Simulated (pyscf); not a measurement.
Elementary routes open to O=SiH–OH + H₂ in the gas phase (singlet surface):
A. O=Si=O + H₂ + H₂ (H–Si, H–O, H–H broken; H–H, H–H formed)
B. HO–SiH₂–OH (H–H broken; H–O, H–Si formed)
C. O=SiH₂ + H₂O (O–Si, H–H broken; H–Si, H–O formed)

Structures and frequencies: ωB97X-D3(BJ)/def2-SVP in PySCF.

Rank the routes by free-energy barrier at 600 K, lowest first, for ωB97M-D3(BJ)/def2-TZVP energies (ideal gas, 1 atm, RRHO with modes under 100 cm⁻¹ raised to 100, one conformer, R ln 2 for chiral ones without a mode under 150 cm⁻¹).

B (1.59 eV), C (2.30 eV), A (3.97 eV)

Route B is the fastest of these, ahead of the next by 0.71 eV. The most stable products are those of B (ΔG = -0.95 eV), so kinetics and thermodynamics agree. At 1200 K B is still the fastest. B: On the product side the descent ends in a point that may be a rotor saddle (no frequency run), 0.05 eV over the lowest minimum found and 2.66 eV under the saddle at ωB97X-D3(BJ)/def2-TZVP. C: On the product side the descent ends in an adduct with a O–Si contact, 0.95 eV under the separated species and 1.16 eV under the saddle at ωB97X-D3(BJ)/def2-TZVP. Only these routes are compared; each barrier is that of the saddle found, and lower ones may exist. One closed-shell reference is unstable to symmetry breaking; treat the single-reference values with care.
